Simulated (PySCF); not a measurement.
# C4H7NS: runs on many settings, part 2 of 2

PySCF 2.14.0. Atoms count from 0. The steps go on from the part before.

## 5. J couplings: HCTH407/aug-pcSseg-1

What the job is given:

```
{"job": {"kind": "j", "xc": "HCTH407", "basis": "aug-pcSseg-1", "scf": {"guess": "sap"}}, "charge": 0, "multiplicity": 1}
C     -2.430720     0.763405    -0.278734
C     -1.615866    -0.252490    -0.542236
N     -0.290813    -0.199132    -0.178190
C      0.481153    -1.171719    -0.432800
S      2.148532    -1.142298     0.005688
C      2.240900     0.490639     0.786008
H     -3.468838     0.739199    -0.555773
H     -2.066125     1.642434     0.222349
H     -1.972811    -1.151520    -1.050701
H      0.192836    -2.100347    -0.936980
H      3.265973     0.633422     1.110049
H      1.953782     1.239045     0.055190
H      1.557608     0.509848     1.628259
```

With the program's defaults for keys left out, this is: HCTH407/aug-pcSseg-1 indirect spin-spin coupling, non-relativistic, gas phase.

Output:

```text
final grid: 105176 points
cycle   1  E = -566.7577265805  dE =  3.921e+01  |g| = 7.635e+00  |ddm| = 2.377e+02
cycle   2  E = -517.0803603253  dE =  4.968e+01  |g| = 1.611e+01  |ddm| = 2.377e+02
cycle   3  E = -575.7191129430  dE = -5.864e+01  |g| = 9.020e+00  |ddm| = 3.771e+01
cycle   4  E = -596.8443639802  dE = -2.113e+01  |g| = 5.486e+00  |ddm| = 1.781e+01
cycle   5  E = -603.3491217511  dE = -6.505e+00  |g| = 4.818e+00  |ddm| = 2.136e+01
cycle   6  E = -609.0640247788  dE = -5.715e+00  |g| = 1.188e+00  |ddm| = 1.263e+01
cycle   7  E = -609.0609392297  dE =  3.086e-03  |g| = 1.259e+00  |ddm| = 3.721e+00
cycle   8  E = -609.5237193571  dE = -4.628e-01  |g| = 3.251e-01  |ddm| = 2.199e+00
cycle   9  E = -609.5453840689  dE = -2.166e-02  |g| = 1.813e-01  |ddm| = 8.277e-01
cycle  10  E = -609.5524815342  dE = -7.097e-03  |g| = 8.160e-02  |ddm| = 3.310e-01
cycle  11  E = -609.5542247419  dE = -1.743e-03  |g| = 1.276e-02  |ddm| = 1.152e-01
cycle  12  E = -609.5542522477  dE = -2.751e-05  |g| = 7.375e-03  |ddm| = 3.282e-02
cycle  13  E = -609.5542631819  dE = -1.093e-05  |g| = 3.772e-03  |ddm| = 1.346e-02
cycle  14  E = -609.5542668230  dE = -3.641e-06  |g| = 5.674e-04  |ddm| = 5.935e-03
cycle  15  E = -609.5542669061  dE = -8.308e-08  |g| = 1.459e-04  |ddm| = 1.438e-03
cycle  16  E = -609.5542669111  dE = -5.055e-09  |g| = 5.826e-05  |ddm| = 3.911e-04
cycle  17  E = -609.5542669121  dE = -9.535e-10  |g| = 1.974e-05  |ddm| = 1.453e-04
converged SCF energy = -609.5542669121

Indirect spin-spin couplings (Hz)
  i      j    bonds     total        FC       PSO       DSO        SD
  0 C    1 C    1    117.177   125.182    -8.174     0.169         -
  0 C    2 N    2     -5.219    -5.800     0.090     0.011     0.481
  0 C    3 C    3     13.963    13.295     0.769    -0.101         -
  0 C    4 S    4      0.517     0.278     0.257    -0.018         -
  0 C    5 C    5     -0.295    -0.296     0.021    -0.020         -
  0 C    6 H    1    158.634   157.357     0.711     0.566         -
  0 C    7 H    1    158.079   156.945     0.520     0.615         -
  0 C    8 H    2      1.891     3.320    -0.897    -0.532         -
  0 C    9 H    4     -2.012    -2.143     0.457    -0.325         -
  0 C   11 H    6      0.558     0.578    -0.023     0.003         -
  0 C   12 H    6      0.562     0.582    -0.022     0.002         -
  1 C    2 N    1    -11.851   -13.676     2.328    -0.102    -0.401
  1 C    3 C    2     -4.349    -4.331     0.017    -0.035         -
  1 C    4 S    3      2.256     2.040     0.239    -0.022         -
  1 C    5 C    4      0.261     0.270     0.033    -0.043         -
  1 C    6 H    2     -3.439    -1.836    -1.120    -0.483         -
  1 C    7 H    2     -8.597    -6.882    -1.249    -0.466         -
  1 C    8 H    1    151.760   150.590     0.192     0.978         -
  1 C    9 H    3     10.085    10.254    -0.216     0.047         -
  1 C   11 H    5     -0.499    -0.487     0.073    -0.085         -
  1 C   12 H    5     -0.495    -0.483     0.074    -0.086         -
  2 N    3 C    1    -22.825   -27.217     5.776    -0.100    -1.284
  2 N    4 S    2     -1.930    -2.676     1.416     0.003    -0.673
  2 N    5 C    3     -4.547    -4.669     0.155    -0.028    -0.006
  2 N    6 H    3     -7.782    -7.927    -0.039     0.200    -0.016
  2 N    7 H    3     -3.506    -3.652     0.224    -0.053    -0.025
  2 N    8 H    2      1.872     1.348     0.360     0.137     0.027
  2 N    9 H    2      4.173     3.069     0.876     0.209     0.018
  2 N   10 H    4     -0.551    -0.659    -0.023     0.117     0.015
  2 N   11 H    4     -0.151    -0.173     0.171    -0.162     0.013
  2 N   12 H    4     -0.184    -0.207     0.170    -0.161     0.013
  3 C    4 S    1    -16.300   -11.520    -4.826     0.046         -
  3 C    5 C    2     -1.710    -1.410    -0.298    -0.002         -
  3 C    6 H    4     -0.924    -1.044     0.469    -0.349         -
  3 C    7 H    4     -2.491    -2.675     0.498    -0.313         -
  3 C    8 H    3      6.236     6.495    -0.365     0.106         -
  3 C    9 H    1    170.361   169.504    -0.301     1.158         -
  3 C   10 H    3      6.066     6.347     0.211    -0.493         -
  3 C   11 H    3      1.136     1.321    -0.228     0.043         -
  3 C   12 H    3      1.117     1.302    -0.226     0.041         -
  4 S    5 C    1    -10.546   -11.348     0.771     0.031         -
  4 S    6 H    5     -0.192    -0.230     0.110    -0.072         -
  4 S    7 H    5     -0.165    -0.207     0.087    -0.045         -
  4 S    9 H    2     14.136    15.018    -0.822    -0.059         -
  4 S   10 H    2      5.479     5.183     0.344    -0.048         -
  4 S   11 H    2     -1.454    -1.710     0.305    -0.049         -
  4 S   12 H    2     -1.467    -1.721     0.303    -0.049         -
  5 C    7 H    6      0.208     0.181    -0.034     0.061         -
  5 C    8 H    5      0.370     0.426     0.203    -0.258         -
  5 C    9 H    3      2.253     2.479     0.292    -0.519         -
  5 C   10 H    1    136.338   134.761     0.884     0.692         -
  5 C   11 H    1    149.173   147.756     0.666     0.751         -
  5 C   12 H    1    149.405   147.988     0.667     0.751         -
  6 H    7 H    2     -5.075    -4.960     3.588    -3.703         -
  6 H    8 H    3      5.473     5.795     0.359    -0.680         -
  6 H    9 H    5      0.770     0.839     0.876    -0.945         -
  6 H   11 H    7     -0.327    -0.266     0.519    -0.580         -
  6 H   12 H    7     -0.329    -0.268     0.520    -0.581         -
  7 H    8 H    3     11.442    12.224     2.513    -3.295         -
  7 H    9 H    5      0.837     0.964     1.246    -1.373         -
  8 H    9 H    4      0.268    -0.067    -1.388     1.723         -
  9 H   11 H    4     -1.171    -0.744     1.200    -1.626         -
  9 H   12 H    4     -1.174    -0.747     1.200    -1.626         -
 10 H   11 H    2    -11.729   -11.829     2.775    -2.675         -
 10 H   12 H    2    -11.713   -11.813     2.778    -2.678         -
 11 H   12 H    2    -11.377   -11.516     2.517    -2.378         -
```

Wall time 45 s (1 thread of Intel Xeon Platinum 8488C, shared host); peak memory 0.75 GiB.

This basis has no tight s functions, so the Fermi-contact terms are rough.

This run: J(C3,H9) 170.4 Hz, J(C0,H6) 158.6 Hz, J(C0,H7) 158.1 Hz (means over like pairs).

## 6. Shielding tensors: PBE0/pcSseg-1

Same as in step 5 but for these lines:

```diff
@@ -1,2 +1,2 @@
-{"job": {"kind": "j", "xc": "HCTH407", "basis": "aug-pcSseg-1", "scf": {"guess": "sap"}}, "charge": 0, "multiplicity": 1}
+{"job": {"kind": "nmr", "xc": "PBE0", "basis": "pcSseg-1", "pop": false}, "charge": 0, "multiplicity": 1}
 C     -2.430720     0.763405    -0.278734
```

Level: GIAO PBE0/pcSseg-1 NMR shielding, non-relativistic, gas phase.

Output:

```text
coarse grid: 11376 points
cycle   1  E = -609.0207616235  dE =  7.604e-01  |g| = 4.144e-01  |ddm| = 3.278e+00
cycle   2  E = -608.9419564631  dE =  7.881e-02  |g| = 7.017e-01  |ddm| = 1.012e+00
cycle   3  E = -609.0639277589  dE = -1.220e-01  |g| = 9.699e-02  |ddm| = 6.878e-01
cycle   4  E = -609.0661159186  dE = -2.188e-03  |g| = 2.992e-02  |ddm| = 1.013e-01
cycle   5  E = -609.0662714496  dE = -1.555e-04  |g| = 1.395e-02  |ddm| = 3.033e-02
cycle   6  E = -609.0663218254  dE = -5.038e-05  |g| = 3.223e-03  |ddm| = 1.407e-02
cycle   7  E = -609.0663242873  dE = -2.462e-06  |g| = 1.151e-03  |ddm| = 4.497e-03
final grid: 105176 points
cycle   8  E = -609.1037180803  dE = -1.865e-05  |g| = 1.027e-02  |ddm| = 2.626e-02
cycle   9  E = -609.1036852888  dE =  3.279e-05  |g| = 1.522e-02  |ddm| = 2.407e-02
cycle  10  E = -609.1037435672  dE = -5.828e-05  |g| = 2.511e-03  |ddm| = 1.636e-02
cycle  11  E = -609.1037449613  dE = -1.394e-06  |g| = 3.121e-04  |ddm| = 1.967e-03
cycle  12  E = -609.1037449827  dE = -2.138e-08  |g| = 1.004e-04  |ddm| = 3.679e-04
cycle  13  E = -609.1037449847  dE = -1.930e-09  |g| = 4.844e-05  |ddm| = 1.140e-04
cycle  14  E = -609.1037449853  dE = -6.210e-10  |g| = 1.303e-05  |ddm| = 5.555e-05
converged SCF energy = -609.1037449853

GIAO shielding tensors (ppm)
atom      isotropic    diamagn.    paramagn.     s11        s22        s33       span
  0 C       66.716     253.847    -187.131    -35.469     77.160    158.458    193.927
  1 C       36.212     253.185    -216.973    -70.458     62.919    116.174    186.632
  2 N      -78.453     331.586    -410.039   -351.168   -129.885    245.696    596.864
  3 C       22.705     255.559    -232.854    -62.205     21.533    108.787    170.991
  4 S      437.124    1056.250    -619.126    178.006    437.412    695.953    517.947
  5 C      167.993     250.687     -82.694    160.783    163.922    179.274     18.491
  6 H       26.560      28.429      -1.869     24.665     25.883     29.131      4.467
  7 H       25.930      31.931      -6.002     23.633     24.909     29.247      5.615
  8 H       24.703      29.975      -5.271     23.324     23.522     27.264      3.940
  9 H       23.527      30.459      -6.932     21.774     23.119     25.687      3.913
 10 H       29.827      28.252       1.575     25.052     27.155     37.274     12.222
 11 H       29.021      31.088      -2.067     24.340     26.596     36.126     11.787
 12 H       29.026      31.098      -2.072     24.345     26.587     36.146     11.801
```

It took 12 s on 1 thread of Intel Xeon Platinum 8488C, shared host; peak memory 0.73 GiB.

This run: δ C3 164.2, C1 150.7, C0 120.2, C5 18.9, H9 8.19, H8 7.01 ppm.

## 7. Side by side: spin-spin couplings

Couplings (Hz), each a mean over the pairs like the one named, with basis size and wall time:

| run | C3–H9 | C0–H7 | C0–H6 | C1–H8 | C5–H10 | C0–C1 | C3–S4 | functions | time |
| --- | --- | --- | --- | --- | --- | --- | --- | --- | --- |
| CAM-B3LYP/IGLO-II | 166.3 | 153.4 | 150.4 | 149.5 | 136.9 | 85.7 | -23.5 | 187 | 37 s |
| HCTH407/aug-pcSseg-1 | 170.4 | 158.1 | 158.6 | 151.8 | 145.0 | 117.2 | -16.3 | 226 | 45 s |

## 8. What came out

What follows sums up all 2 parts.

| quantity | value |
| --- | --- |
| largest coupling of the table (CAM-B3LYP/IGLO-II) | ¹J(C,H) C3–H9, 166.3 Hz |
| lowest singlet (BLYP/pcSseg-0) | 4.27 eV (291 nm), f = 0.001 |
| brightest single state of those computed | state 2, 4.89 eV, f = 0.469 |
| lowest triplet | 3.13 eV |
| ¹³C shifts against TMS (PBE0/pcSseg-1) | 164.2, 150.7, 120.2, 18.9 ppm |
| ¹H shifts against TMS (PBE0/pcSseg-1, means over atoms taken as alike) | 8.19, 7.01, 5.79, 5.16, 2.43 ppm |
| ¹⁵N shifts against NH3 (PBE0/pcSseg-1) | 346.2 ppm |
| ³³S shifts against CS2 (PBE0/pcSseg-1) | 67 ppm |
| range of J(C3,H9), mean over like pairs | 166.3 to 170.4 Hz |

What this shows: Single values in the summary come from the first run of each kind that ended normally (CAM-B3LYP/IGLO-II; BLYP/pcSseg-0; PBE0/pcSseg-1), which need not be the best level. Of the pairs tabulated at CAM-B3LYP/IGLO-II, C3–H9 couples most strongly (166.3 Hz; Fermi contact 165.9 Hz). Couplings across rotatable bonds belong to this one conformer; where others are populated, the observed values are averages. The first singlet state (HOMO−1→LUMO 0.99) lies at 4.27 eV and is dark; of the 25 states computed, the strongest absorption comes from state 2 at 4.89 eV. The lowest triplet lies 1.14 eV below the lowest singlet (triplets in Tamm-Dancoff, singlets in full TDDFT). At PBE0/pcSseg-1: The largest span, 597 ppm, is at N2, where the paramagnetic term is -410 ppm. The coupling C3–H9, as a mean over pairs of its kind, runs from 166.3 Hz (CAM-B3LYP/IGLO-II) to 170.4 Hz (HCTH407/aug-pcSseg-1). Couplings from bases without tight functions are rough.
